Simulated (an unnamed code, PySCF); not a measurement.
Complex: CH2O (SMILES C=O) (first 4 atoms) with CH2O (SMILES C=O); geometry from B3LYP-D3(BJ)/def2-TZVP.
(charge 0, multiplicity 1):
```xyz
8

C      0.43441    -0.15438    -0.13976
O     -0.14454     0.89753    -0.22197
H     -0.10029    -1.12087    -0.13962
H      1.53565    -0.21591    -0.08095
C     -0.07447     0.58478     2.86175
O      0.49219    -0.42184     2.52743
H     -0.23850     0.82416     3.92808
H     -0.45260     1.30862     2.11825
```

Basis-set superposition error: the interaction energy with monomers in their own basis, and in the dimer's basis (counterpoise).

Codes used: unnamed code (Gaussian orbitals); PySCF for 6-31G* rows. Each number belongs to the level named beside it.

```tsv
level	uncorrected (meV)	counterpoise (meV)	difference
SVWN5/def2-TZVPPD	-352.2	-348.2	4.0
B97M-V/def2-TZVPPD	-215.1	-213.5	1.6
B3LYP/6-31G*	-192.1	-106.6	85.5
B3LYP/def2-TZVPPD	-129.4	-126.8	2.6
PBE0/def2-TZVPPD	-162.1	-159.9	2.1
CAM-B3LYP/def2-TZVPPD	-174.3	-171.7	2.6
B2PLYP/def2-TZVPPD	-158.8	-149.9	8.9
SCS-MP2/aug-cc-pVDZ	-173.4	-121.4	52.0
SCS-MP2/aug-cc-pVTZ	-166.1	-141.6	24.5
CCSD(T)/aug-cc-pVDZ	-206.5	-153.1	53.4
```

The error is largest for B3LYP/6-31G* (85.5 meV) and smallest for B97M-V/def2-TZVPPD (1.6 meV).

The unnamed code is a quantum-chemistry and plane-wave program.
